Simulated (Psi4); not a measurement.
# PH3S (SMILES [PH3]=S): M06-2X/6-311++G(2d,2p) (sweep point 8)

Aim: the energy change on altering one bond length of PH3S at M06-2X/6-311++G(2d,2p) (sweep point 8), from 2 runs. 

The results are computed with Psi4 1.11.

### 1 Starting point

PH3S: 5 atoms, total charge 0, spin state singlet. As SMILES, `[PH3]=S`. Geometry: relaxed at GFN2-xTB.

Bond lengths: P1–S2 1.914 Å, P1–H3 1.394 Å, P1–H4 1.394 Å, P1–H5 1.394 Å. Angles: S2–P1–H3 118.2°, S2–P1–H4 118.2°, S2–P1–H5 118.2°, H3–P1–H4 99.6°, H3–P1–H5 99.4°, H4–P1–H5 99.4°.

### 2 A single-point energy at M06-2X/6-311++G(2d,2p) (sweep point 8)

Contents of h3ps.inp:

```
memory 1600 mb

molecule m {
  P      0.007920    -0.006600     0.007660
  S      1.261690    -0.941140     1.111260
  H     -1.166840     0.461930     0.594540
  H     -0.532470    -0.676580    -1.089190
  H      0.429710     1.162380    -0.624270
  symmetry c1
}

set {
  basis                6-311++G(2d,2p)
  puream               true
  scf_type             pk
  dft_radial_points    99
  dft_spherical_points 590
}

energy_value, wavefunction = energy('m06-2x', return_wfn=True)
print_variables()
```

Launch:

```
$ psi4 h3ps.inp h3ps.out -n 1
```

h3ps.out:

```text
[...]
  Running in c1 symmetry.
[...]
  Nuclear repulsion =   93.089271308523081
[...]
  Multiplicity = 1
[...]
  Nalpha       = 17
  Nbeta        = 17
[...]
    Number of basis functions: 100
[...]
   @RKS iter   1:  -741.24838020252139   -2.92176e-02   4.90898e-03 DIIS/ADIIS
[...]
   @RKS iter   8:  -741.31787499061193   -1.03486e-08   6.70486e-08 DIIS
[...]
    Orbital Energies [Eh]
    ---------------------
    Doubly Occupied:
       1A    -89.854429     2A    -78.098642     3A     -8.221777
       4A     -6.921145     5A     -6.144089     6A     -6.137982
       7A     -6.137981     8A     -5.037839     9A     -5.037836
      10A     -5.037444    11A     -0.855302    12A     -0.700310
      13A     -0.509613    14A     -0.509351    15A     -0.432904
      16A     -0.297659    17A     -0.297628
[...]
  @RKS Final Energy:  -741.31787499061193
   => Energetics <=
    Nuclear Repulsion Energy =             93.0892713085230810
    One-Electron Energy =               -1209.1524073186344594
    Two-Electron Energy =                 398.4882363139495283
    DFT Exchange-Correlation Energy =     -23.7429752944501722
    Empirical Dispersion Energy =           0.0000000000000000
    VV10 Nonlocal Energy =                  0.0000000000000000
    Total Energy =                       -741.3178749906119265
[...]
 Multipole Moments:
 ------------------------------------------------------------------------------------
     Multipole            Electronic (a.u.)      Nuclear  (a.u.)        Total (a.u.)
 ------------------------------------------------------------------------------------
 L = 1.  Multiply by 2.5417464519 to convert [e a0] to [Debye]
 Dipole X            :          1.3434906           -2.3073834           -0.9638928
 Dipole Y            :         -1.0049641            1.7230471            0.7180830
 Dipole Z            :          1.1860133           -2.0341520           -0.8481387
 Magnitude           :                                                    1.4710784
[...]
```

It took 17 s on 1 thread of Intel Xeon Platinum 8488C (Sapphire Rapids), shared host; peak memory 0.73 GiB.

### 3 The distorted shape at the same level

Contents of calc.in:

```
memory 1600 mb

molecule molecule1 {
  0 1
  P      0.278116     0.328391     0.556087
  S      1.531886    -0.606149     1.659687
  H     -0.896644     0.796921     1.142967
  H     -0.532470    -0.676580    -1.089190
  H      0.699906     1.497371    -0.075843
  symmetry c1
}

set basis 6-311++G(2d,2p)
set puream true
set scf_type pk
set dft_radial_points 99
set dft_spherical_points 590

energy('m06-2x')
print_variables()
```

Launch:

```
$ psi4 -n 1 calc.in calc.out
```

calc.out:

```text
[...]
  Running in c1 symmetry.
[...]
  Nuclear repulsion =   90.579658817520325
[...]
  Multiplicity = 1
[...]
  Nalpha       = 17
  Nbeta        = 17
[...]
    Number of basis functions: 100
[...]
   @RKS iter   1:  -741.15720848809679   -1.36878e-01   5.01897e-03 ADIIS/DIIS
[...]
   @RKS iter   9:  -741.24639039225599   -2.60829e-08   3.74688e-07 DIIS
[...]
    Orbital Energies [Eh]
    ---------------------
    Doubly Occupied:
       1A    -89.876032     2A    -78.119701     3A     -8.242715
       4A     -6.938201     5A     -6.164702     6A     -6.159505
       7A     -6.158479     8A     -5.055257     9A     -5.054378
      10A     -5.054186    11A     -0.856460    12A     -0.691174
      13A     -0.514155    14A     -0.453738    15A     -0.411879
      16A     -0.311118    17A     -0.298133
[...]
  @RKS Final Energy:  -741.24639039225599
   => Energetics <=
    Nuclear Repulsion Energy =             90.5796588175203254
    One-Electron Energy =               -1203.7810611021654950
    Two-Electron Energy =                 395.6377057928416434
    DFT Exchange-Correlation Energy =     -23.6826939004525308
    Empirical Dispersion Energy =           0.0000000000000000
    VV10 Nonlocal Energy =                  0.0000000000000000
    Total Energy =                       -741.2463903922559894
[...]
 Multipole Moments:
 ------------------------------------------------------------------------------------
     Multipole            Electronic (a.u.)      Nuclear  (a.u.)        Total (a.u.)
 ------------------------------------------------------------------------------------
 L = 1.  Multiply by 2.5417464519 to convert [e a0] to [Debye]
 Dipole X            :          1.8937345           -2.5527637           -0.6590292
 Dipole Y            :         -0.6233529            1.4188228            0.7954699
 Dipole Z            :          2.1279085           -2.5322096           -0.4043011
 Magnitude           :                                                    1.1093021
[...]
```

Run time: 18 s. Hardware: 1 thread of Intel Xeon Platinum 8488C (Sapphire Rapids), shared host; peak memory 0.74 GiB.

### 4 Results

Level: M06-2X/6-311++G(2d,2p) (sweep point 8).

| quantity | value |
| --- | --- |
| first shape: total energy | -741.31787 Eh |
| first shape: dipole moment | 3.74 D |
| first shape: HOMO energy | -8.10 eV |
| first shape: LUMO energy | -0.37 eV |
| first shape: HOMO–LUMO gap | 7.73 eV |
| distorted shape: total energy | -741.24639 Eh |
| distorted shape: dipole moment | 2.82 D |
| distorted shape: HOMO energy | -8.11 eV |
| distorted shape: LUMO energy | -1.76 eV |
| distorted shape: HOMO–LUMO gap | 6.35 eV |
| energy change with the P1–H4 bond stretched from 1.394 to 2.091 Å | 1.945 eV |

In words: With the P1–H4 bond stretched from 1.394 to 2.091 Å the energy rises by 1.95 eV (188 kJ/mol). The first shape isn't relaxed at this level, so the change isn't measured from a minimum.
